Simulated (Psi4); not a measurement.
# CH2NO (SMILES C=N[O]) at UCAM-B3LYP/aug-cc-pVDZ

What is the energy change on altering one bond length of CH2NO at UCAM-B3LYP/aug-cc-pVDZ? 

The results are computed with Psi4 1.11.

2 further runs of the same task are left out: 2 set aside as unsound or not needed.

## 1. The system as given

The species is CH2NO (5 atoms), meant as a doublet with charge 0. SMILES: `C=N[O]`. The coordinates come from a GFN2-xTB relaxation.

Bond lengths: C1–N2 1.249 Å, N2–O3 1.213 Å, C1–H4 1.088 Å, C1–H5 1.076 Å. Angles: C1–N2–O3 141.9°, N2–C1–H4 123.2°, N2–C1–H5 118.4°, H4–C1–H5 118.4°.

## 2. The energy at UCAM-B3LYP/aug-cc-pVDZ

File ch2no.py:

```python
import psi4

psi4.set_memory('1600 MB')
psi4.set_num_threads(1)
psi4.core.set_output_file('psi4.out', False)

geom = psi4.geometry("""
0 2
C     -0.68096281     0.55374645    -0.29723502
N      1.23204474    -0.28308097     0.80383280
O      2.49413613    -2.18204786     1.03647698
H     -1.83925154    -0.58143093    -1.56114055
H     -1.20596652     2.49281332     0.01808468
units au
symmetry c1
no_reorient
no_com
""")

psi4.set_options({
    'reference': 'uks',
    'puream': True,
    'e_convergence': 1e-09,
    'd_convergence': 1e-08,
    'scf_type': 'pk',
    'dft_radial_points': 99,
    'dft_spherical_points': 590,
    'maxiter': 200,
})

energy_value, wavefunction = psi4.energy('cam-b3lyp/aug-cc-pVDZ', molecule=geom, return_wfn=True)
psi4.oeprop(wavefunction, 'DIPOLE', 'MULLIKEN_CHARGES', 'QUADRUPOLE')
print('E =', round(energy_value, 9))
for k, v in sorted(psi4.core.scalar_variables().items()):
    print(f'{k:45s} {v:18.10f}')
```

Launch:

```sh
$ python ch2no.py
```

psi4.out:

```text
=> Loading Basis Set <=

    Name: AUG-CC-PVDZ
    Role: ORBITAL
    Keyword: BASIS

         ---------------------------------------------------------
                                   SCF
                              UKS Reference
                        1 Threads,   1525 MiB Core
         ---------------------------------------------------------

  ==> Geometry <==

    Molecular point group: c1
    Full point group: C1

    Geometry (in Bohr), charge = 0, multiplicity = 2:

       Center              X                  Y                   Z               Mass
    ------------   -----------------  -----------------  -----------------  -----------------
         C           -0.680962810000     0.553746450000    -0.297235020000    12.000000000000
         N            1.232044740000    -0.283080970000     0.803832800000    14.003074004430
         O            2.494136130000    -2.182047860000     1.036476980000    15.994914619570
         H           -1.839251540000    -0.581430930000    -1.561140550000     1.007825032230
         H           -1.205966520000     2.492813320000     0.018084680000     1.007825032230

  Running in c1 symmetry.

  Rotational constants: A =      4.70126  B =      0.25541  C =      0.24225 [cm^-1]
  Rotational constants: A = 140940.36232  B =   7656.92945  C =   7262.38593 [MHz]
  Nuclear repulsion =   65.778317602259619

  Charge       = 0
  Multiplicity = 2
  Electrons    = 23
  Nalpha       = 12
  Nbeta        = 11

  ==> Algorithm <==

  SCF Algorithm Type is PK.
  DIIS enabled.
  MOM disabled.
  Fractional occupation disabled.
  Guess Type is SAD.
  Energy threshold   = 1.00e-09
  Density threshold  = 1.00e-08
  Integral threshold = 1.00e-12

  ==> Primary Basis <==

  Basis Set: AUG-CC-PVDZ
    Blend: AUG-CC-PVDZ
    Number of shells: 37
    Number of basis functions: 87
    Number of Cartesian functions: 93
    Spherical Harmonics?: true
    Max angular momentum: 2

  ==> DFT Potential <==

   => LibXC <=

    Version 7.1.2

   => Composite Functional: CAM-B3LYP <=

    CAM-B3LYP Hyb-GGA Exchange-Correlation Functional

    Deriv               =              1
    GGA                 =           TRUE
    Meta                =          FALSE

    Exchange Hybrid     =           TRUE
    MP2 Hybrid          =          FALSE

   => Exchange Functionals <=

    0.3500         Becke 88 [omega = 0.3300]
    0.4600   Short-range recipe for B88 functional - erf [omega = 0.3300]

   => Exact (HF) Exchange <=

    0.4600            HF,LR [omega = 0.3300]
    0.1900               HF

   => Correlation Functionals <=

    0.1900   Vosko, Wilk & Nusair (VWN5)
    0.8100   Lee, Yang & Parr

   => LibXC Density Thresholds  <==

    XC_HYB_GGA_XC_CAM_B3LYP:  1.00E-14

   => Molecular Quadrature <=

    Radial Scheme          =       TREUTLER
    Pruning Scheme         =           NONE
    Nuclear Scheme         =       TREUTLER

    Blocking Scheme        =         OCTREE
    BS radius alpha        =              1
    Pruning alpha          =              1
    Radial Points          =             99
    Spherical Points       =            590
    Total Points           =         283276
    Total Blocks           =           2092
    Max Points             =            256
    Max Functions          =             87
    Weights Tolerance      =       1.00E-15

  ==> Integral Setup <==

  Using in-core PK algorithm.
   Calculation information:
      Number of atoms:                   5
      Number of AO shells:              37
      Number of primitives:             89
      Number of atomic orbitals:        93
      Number of basis functions:        87

      Integral cutoff                 1.00e-12
      Number of threads:                 1

  Performing in-core PK
  Using 21986118 doubles for integral storage.
  We computed 247420 shell quartets total.
  Whereas there are 247456 unique shell quartets.

  Computing range-separated integrals for PK
  We computed 247420 wK shell quartets total.
  Whereas there are 247456 wK unique shell quartets.

  ==> DiskJK: Disk-Based J/K Matrices <==

    J tasked:                  Yes
    K tasked:                  Yes
    wK tasked:                 Yes
    Omega:               3.300E-01
    Memory [MiB]:              456
    Schwarz Cutoff:          1E-12

  Cached 100.0% of DFT collocation blocks in 0.672 [GiB].

  Minimum eigenvalue in the overlap matrix is 3.8495808408E-04.
  Reciprocal condition number of the overlap matrix is 4.9093992171E-05.
    Using symmetric orthogonalization.

  ==> Pre-Iterations <==

  SCF Guess: Superposition of Atomic Densities via on-the-fly atomic UHF (no occupation information).

   -------------------------
    Irrep   Nso     Nmo
   -------------------------
     A         87      87
   -------------------------
    Total      87      87
   -------------------------

  ==> Iterations <==

                        Total Energy        Delta E     RMS |[F,P]|

   @UKS iter SAD:  -168.60888170330111   -1.68609e+02   0.00000e+00
   @UKS iter   1:  -169.02845600815510   -4.19574e-01   5.20773e-03 DIIS/ADIIS
   @UKS iter   2:  -169.07715808419630   -4.87021e-02   3.89278e-03 DIIS/ADIIS
   @UKS iter   3:  -169.12898530862361   -5.18272e-02   7.75428e-04 DIIS/ADIIS
   @UKS iter   4:  -169.13098441248886   -1.99910e-03   2.66239e-04 DIIS/ADIIS
   @UKS iter   5:  -169.13134362251537   -3.59210e-04   6.68461e-05 DIIS
   @UKS iter   6:  -169.13140645763147   -6.28351e-05   4.47934e-05 DIIS
   @UKS iter   7:  -169.13143237880914   -2.59212e-05   4.19932e-05 DIIS
   @UKS iter   8:  -169.13145570596828   -2.33272e-05   1.15917e-05 DIIS
   @UKS iter   9:  -169.13146142241126   -5.71644e-06   6.48000e-06 DIIS
   @UKS iter  10:  -169.13146320391505   -1.78150e-06   3.62029e-06 DIIS
   @UKS iter  11:  -169.13146372430040   -5.20385e-07   8.82814e-07 DIIS
   @UKS iter  12:  -169.13146374811171   -2.38113e-08   2.19093e-07 DIIS
   @UKS iter  13:  -169.13146374865033   -5.38620e-10   5.83774e-08 DIIS
   @UKS iter  14:  -169.13146374868114   -3.08091e-11   2.74578e-08 DIIS
   @UKS iter  15:  -169.13146374868575   -4.60432e-12   1.23085e-08 DIIS
   @UKS iter  16:  -169.13146374868691   -1.16529e-12   3.59707e-09 DIIS
  Energy and wave function converged.

  ==> Post-Iterations <==

   Electrons on quadrature grid:
      Nalpha   =   12.0000001100 ; deviation = 1.100e-07
      Nbeta    =   11.0000000842 ; deviation = 8.421e-08
      Ntotal   =   23.0000001942 ; deviation = 1.942e-07

   @Spin Contamination Metric:   1.037733109E-02
   @S^2 Expected:                7.500000000E-01
   @S^2 Observed:                7.603773311E-01
   @S   Expected:                5.000000000E-01
   @S   Observed:                5.000000000E-01

    Orbital Energies [Eh]
    ---------------------

    Alpha Occupied:

       1A    -19.300218     2A    -14.545064     3A    -10.320269
       4A     -1.266745     5A     -0.980071     6A     -0.690742
       7A     -0.618389     8A     -0.609250     9A     -0.564559
      10A     -0.492262    11A     -0.343793    12A     -0.325857

    Alpha Virtual:

      13A      0.012620    14A      0.014953    15A      0.033874
      16A      0.056476    17A      0.092143    18A      0.105465
      19A      0.122336    20A      0.129916    21A      0.153977
      22A      0.161271    23A      0.172140    24A      0.209066
      25A      0.213783    26A      0.232225    27A      0.235296
      28A      0.272381    29A      0.291631    30A      0.320134
      31A      0.369363    32A      0.380520    33A      0.413321
      34A      0.445436    35A      0.462268    36A      0.481405
      37A      0.481665    38A      0.500531    39A      0.530389
      40A      0.536732    41A      0.573673    42A      0.640545
      43A      0.665205    44A      0.683490    45A      0.749217
      46A      0.762150    47A      0.813122    48A      0.858960
      49A      0.927462    50A      0.978105    51A      0.998875
      52A      1.047950    53A      1.054431    54A      1.056066
      55A      1.124512    56A      1.216208    57A      1.219996
      58A      1.286607    59A      1.371019    60A      1.378667
      61A      1.454209    62A      1.566233    63A      1.575511
      64A      1.613506    65A      1.700107    66A      1.727336
      67A      1.728943    68A      1.902248    69A      1.905122
      70A      2.031796    71A      2.056297    72A      2.149306
      73A      2.202551    74A      2.293885    75A      2.309579
      76A      2.421812    77A      2.461667    78A      2.610546
      79A      2.755649    80A      2.940169    81A      3.208744
      82A      3.274474    83A      3.289887    84A      3.366825
      85A      3.558202    86A      3.616712    87A      3.891296

    Beta Occupied:

       1A    -19.284827     2A    -14.533396     3A    -10.320649
       4A     -1.239563     5A     -0.957817     6A     -0.671580
       7A     -0.591521     8A     -0.575375     9A     -0.548586
      10A     -0.441855    11A     -0.333966

    Beta Virtual:

      12A     -0.055092    13A      0.014197    14A      0.023375
      15A      0.034248    16A      0.057775    17A      0.093163
      18A      0.106802    19A      0.122802    20A      0.131098
      21A      0.156246    22A      0.162125    23A      0.173674
      24A      0.209991    25A      0.214858    26A      0.234679
      27A      0.240266    28A      0.281914    29A      0.291784
      30A      0.326613    31A      0.372097    32A      0.380765
      33A      0.414671    34A      0.451546    35A      0.464256
      36A      0.482735    37A      0.483336    38A      0.503168
      39A      0.531142    40A      0.540539    41A      0.578901
      42A      0.644625    43A      0.677230    44A      0.682738
      45A      0.752480    46A      0.777818    47A      0.819854
      48A      0.866601    49A      0.931367    50A      0.988753
      51A      1.013031    52A      1.058532    53A      1.059709
      54A      1.076597    55A      1.136570    56A      1.224787
      57A      1.226078    58A      1.295424    59A      1.370611
      60A      1.382703    61A      1.477961    62A      1.568285
      63A      1.591299    64A      1.619918    65A      1.706689
      66A      1.730512    67A      1.734607    68A      1.907929
      69A      1.910502    70A      2.041347    71A      2.061087
      72A      2.155678    73A      2.222772    74A      2.306328
      75A      2.334158    76A      2.432469    77A      2.470455
      78A      2.622861    79A      2.768597    80A      2.948933
      81A      3.226431    82A      3.314638    83A      3.325911
      84A      3.386934    85A      3.569416    86A      3.654591
      87A      3.912223

    Final Occupation by Irrep:
              A
    DOCC [    11 ]
    SOCC [     1 ]
    NA   [    12 ]
    NB   [    11 ]

  @UKS Final Energy:  -169.13146374868691

   => Energetics <=

    Nuclear Repulsion Energy =             65.7783176022596194
    One-Electron Energy =                -359.4561838825002269
    Two-Electron Energy =                 140.3216062099501755
    DFT Exchange-Correlation Energy =     -15.7752036783964922
    Empirical Dispersion Energy =           0.0000000000000000
    VV10 Nonlocal Energy =                  0.0000000000000000
    Total Energy =                       -169.1314637486869117

  UHF NO Occupations:
  HONO-2 :   10  A 1.9986251
  HONO-1 :   11  A 1.9968159
  HONO-0 :   12  A 1.0000000
  LUNO+0 :   13  A 0.0031841
  LUNO+1 :   14  A 0.0013749
  LUNO+2 :   15  A 0.0002746
  LUNO+3 :   16  A 0.0001817

Computation Completed

Properties will be evaluated at   0.000000,   0.000000,   0.000000 [a0]

Properties computed using the SCF density matrix

 Multipole Moments:

 ------------------------------------------------------------------------------------
     Multipole            Electronic (a.u.)      Nuclear  (a.u.)        Total (a.u.)
 ------------------------------------------------------------------------------------

 L = 1.  Multiply by 2.5417464519 to convert [e a0] to [Debye]
 Dipole X            :        -22.1781429           21.4464073           -0.7317356
 Dipole Y            :         14.7175022          -14.2040886            0.5134137
 Dipole Z            :        -10.9432760           10.5921794           -0.3510965
 Magnitude           :                                                    0.9603642

 ------------------------------------------------------------------------------------

	total time  =         19 seconds =       0.32 minutes

Properties will be evaluated at   0.000000,   0.000000,   0.000000 [a0]
OEProp: No title given, name of density matrix used for the following properties is 'SCF alpha density'

 Multipole Moments:

 ------------------------------------------------------------------------------------
     Multipole            Electronic (a.u.)      Nuclear  (a.u.)        Total (a.u.)
 ------------------------------------------------------------------------------------

 L = 1.  Multiply by 2.5417464519 to convert [e a0] to [Debye]
 Dipole X            :        -22.1781429           21.4464073           -0.7317356
 Dipole Y            :         14.7175022          -14.2040886            0.5134137
 Dipole Z            :        -10.9432760           10.5921794           -0.3510965
 Magnitude           :                                                    0.9603642

 L = 2.  Multiply by 1.3450342976 to convert [e a0^2] to [Debye ang]
 Quadrupole XX       :        -82.1807778           68.0107235          -14.1700542
 Quadrupole XY       :         51.1813993          -50.1793103            1.0020890
 Quadrupole XZ       :        -31.7743196           31.6773799           -0.0969397
 Quadrupole YY       :        -60.4609682           47.0435977          -13.4173705
 Quadrupole YZ       :         20.4969538          -19.7207673            0.7761865
 Quadrupole ZZ       :        -29.4131408           16.0848852          -13.3282555
 Traceless XX        :        -24.8291489           24.2976547           -0.5314942
 Traceless YY        :         -3.1093393            3.3305289            0.2211896
 Traceless ZZ        :         27.9384881          -27.6281836            0.3103046

 ------------------------------------------------------------------------------------
  Mulliken Charges: (a.u.)
   Center  Symbol    Alpha    Beta     Spin     Total
       1     C     2.49965  2.62220 -0.12254  0.87815
       2     N     3.59710  3.08482  0.51228  0.31808
       3     O     4.51313  3.99030  0.52283 -0.50343
       4     H     0.67745  0.61010  0.06735 -0.28755
       5     H     0.71267  0.69258  0.02009 -0.40524

   Total alpha = 12.00000, Total beta = 11.00000, Total charge =  0.00000
```

The script printed:

```text
E = -169.131463749
CURRENT ENERGY                                   -169.1314637487
CURRENT REFERENCE ENERGY                         -169.1314637487
DD SOLVATION ENERGY                                 0.0000000000
DFT FUNCTIONAL TOTAL ENERGY                      -169.1314637487
DFT TOTAL ENERGY                                 -169.1314637487
DFT VV10 ENERGY                                     0.0000000000
DFT XC ENERGY                                     -15.7752036784
GRID ELECTRONS ALPHA                               12.0000001100
GRID ELECTRONS BETA                                11.0000000842
GRID ELECTRONS TOTAL                               23.0000001942
NUCLEAR REPULSION ENERGY                           65.7783176023
ONE-ELECTRON ENERGY                              -359.4561838825
PCM POLARIZATION ENERGY                             0.0000000000
PE ENERGY                                           0.0000000000
SCF ITERATION ENERGY                             -169.1314637487
SCF ITERATIONS                                     16.0000000000
SCF TOTAL ENERGY                                 -169.1314637487
TWO-ELECTRON ENERGY                               140.3216062100
XC GRID RADIAL POINTS                              99.0000000000
XC GRID SPHERICAL POINTS                          590.0000000000
XC GRID TOTAL POINTS                           283276.0000000000
```

It took 20 s on 1 thread of Intel Xeon Platinum 8488C (Sapphire Rapids), shared host; peak memory 1.1 GiB.

[end of part 1 of 2]
